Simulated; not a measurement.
C3H4F, SMILES `[CH]=CCF` radical, relaxed with UKS PBE-D4/def2-SVP from a rough embedded geometry. The force threshold is 0.03 eV/Å; the program also tests the step.

Charge 0, multiplicity 2.

Start:

```xyz
8

C     1.334   -0.238    0.708
C     0.184   -0.540    0.263
C    -0.685    0.388   -0.467
F    -1.657   -0.192   -1.111
H     2.369   -0.076    1.061
H    -0.225   -1.511    0.466
H    -0.134    1.043   -1.180
H    -1.188    1.127    0.260
```

Task: By how much does the energy fall, and how many steps does the optimiser take? (An estimate is asked.)

Result: Computed: 53.75 kJ/mol, in 11 steps, 1 of them rejected.

Task: Which bonds change most? (An estimate is asked.)

Result: Computed: C3–F4 from 1.302 to 1.388 Å; C1–C2 from 1.269 to 1.321 Å; C2–H6 from 1.073 to 1.114 Å; C2–C3 from 1.466 to 1.507 Å.

Task: Give the relaxed structure. (Estimate.)

Result: the program gave:
```xyz
8

C     1.509   -0.114    0.484
C     0.224   -0.380    0.330
C    -0.744    0.451   -0.473
F    -1.452   -0.350   -1.358
H     2.378   -0.523    1.014
H    -0.229   -1.268    0.828
H    -0.208    1.245   -1.037
H    -1.477    0.939    0.212
```
